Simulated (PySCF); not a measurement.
# Bonding in `O=[S@]([O-])CCF`

Compound: C₂H₄FO₂S (charge -1).
Atom-mapped SMILES: `[O:1]=[S@:2]([O-:3])[CH2:4][CH2:5][F:6]` (hydrogens: H7, H8 on C4; H9, H10 on C5)

Geometry (GFN2-xTB, Å), atoms numbered from 1 in this order:
```xyz
10
C2H4FO2S angstrom
O      1.5867    0.0877   -1.5738
S      1.6772    0.4969   -0.1458
O      2.0041   -0.6429    0.7535
C     -0.2188    0.7643    0.2769
C     -0.8377   -0.5562   -0.0271
F     -2.2247   -0.6046    0.2062
H     -0.5907    1.5646   -0.3597
H     -0.2906    1.0349    1.3283
H     -0.3974   -1.3349    0.6018
H     -0.6992   -0.8051   -1.0829
```

Bond orders from the PBE0/pcSseg-1 density (PySCF). One conformer (not necessarily the lowest) at the GFN2-xTB geometry, without solvent, vibrations or thermal averaging. The pcSseg-1 basis has no diffuse functions, a weakness for an anion.

**Question.** How far do the computed orders between heavy atoms stray from the drawn ones?

**Answer.** The largest departure is 0.521, at S2–O3 (drawn single, 1.521). Drawn single, order above 1.12: S2–O3 (1.521). Drawn single, order below 0.88: S2–C4 (0.726) and C5–F6 (0.830). Drawn double or triple, more than 0.30 short of the drawn order: O1–S2 (1.521). The SMILES, with its formal charges, is one Lewis structure only.

**Question.** Set the Mayer orders of the bonds between heavy atoms beside their lengths.

**Answer.** 
```json
{"bond": "O1–S2", "drawn as": "double", "length (Å)": "1.488", "Mayer order": "1.521"}
{"bond": "S2–O3", "drawn as": "single", "length (Å)": "1.488", "Mayer order": "1.521"}
{"bond": "S2–C4", "drawn as": "single", "length (Å)": "1.961", "Mayer order": "0.726"}
{"bond": "C4–C5", "drawn as": "single", "length (Å)": "1.490", "Mayer order": "1.047"}
{"bond": "C5–F6", "drawn as": "single", "length (Å)": "1.407", "Mayer order": "0.830"}
```

**Question.** And the bonds to hydrogen?

**Answer.** C–H: 0.94 to 0.95 (4 bonds).

**Question.** Sum the orders of all bonds at each heavy atom with more than one neighbour and set the sums beside the valence in the SMILES.

**Answer.** S2 3.768 (drawn 4), C4 3.673 (drawn 4), C5 3.765 (drawn 4). Orders between atoms that aren't bonded are not in these sums.

The Mayer order sums products of elements of PS (density times overlap matrix) between the two atoms' basis functions, so it depends on the basis set.

Time and hardware: the PBE0/pcSseg-1 NMR shielding run behind this (10 atoms in its input) took 9.3 s of wall time on one thread of Arm Neoverse V2, with a peak memory of 0.63 GiB. The host was shared with other jobs, which can slow a run.
